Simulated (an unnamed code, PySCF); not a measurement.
Stretching the S1–H2 bond and 1 like it together in H2S (SMILES S) (multiplicity 1 held, fragments rigid). Energies count from the point at 1.343 Å.
Geometry at that point (charge 0, multiplicity 1):
```tsv
atom	x (Å)	y (Å)	z (Å)
S	-0.0004	0.1031	0.0000
H	-0.9673	-0.8283	0.0000
H	0.9732	-0.8214	0.0000
```

R- and RO- levels are restricted; in cc, def2 and unpolarised 6-31G sets they are followed outwards from rest. U- levels take the lowest unrestricted solution found at each point, which mixes spins at long bonds; the U-B3LYP/6-31G* point at 2.350 Å lies high against its neighbours and is probably on a higher solution. Left out are points that failed, MP2 points that dive below the minimum, coupled-cluster points behind a jump of the amplitudes or a sharp parting from full CI or MRCI, small-basis points behind a change of solution, and semi-empirical points at long bonds. Of the coupled-cluster curves, these end over 12 kcal/mol above U-CCSD(T), on another limit or by the restricted method's failure: R-CCSDT(Q)/cc-pV(T+d)Z. Levels need not reach the same state.

Frozen-core correlation. Rows in 6-31G* carry no dispersion term and start afresh at each structure (6-31G* with six Cartesian d functions). MP2/6-31G* freezes PySCF's default core.

Run with the unnamed code (Gaussian orbitals); PySCF for 6-31G* rows. Each number belongs to the level named beside it.

Energies in kcal/mol.

```
R (Å)  U-r2SCAN/cc-pV(T+d)Z  U-B3LYP/6-31G*  R-MP2/6-31G*  R-CCSDT(Q)/cc-pV(T+d)Z
-----  --------------------  --------------  ------------  ----------------------
1.074                  71.6            77.6          76.2                    70.7
1.208                  13.6            15.6          14.3                    13.1
1.343                   0.0             0.0           0.0                     0.0
1.477                   8.9             7.8           9.6                     9.3
1.611                  28.7            26.4          30.1                    29.0
1.813                  65.5            61.6          67.2                    64.7
2.014                 102.8            97.1         103.5                    98.6
2.350                 146.9           149.0         153.6                   140.9
2.685                 167.0           161.5         188.3                   163.4
3.088                 176.8           170.4         209.6                   179.2
3.625                 180.8        left out         207.9                   206.7
4.296                 182.0        left out      left out                   240.9
```

Doubts at one or more of the structures used: a spin-contaminated determinant (U-r2SCAN/cc-pV(T+d)Z, U-B3LYP/6-31G*); a restricted determinant that unrestricted orbitals would lower (R-MP2/6-31G*, R-CCSDT(Q)/cc-pV(T+d)Z); other coupled-cluster roots lie near (R-CCSDT(Q)/cc-pV(T+d)Z); T1 above 0.05 (R-CCSDT(Q)/cc-pV(T+d)Z).

The unnamed code is a first-principles code.
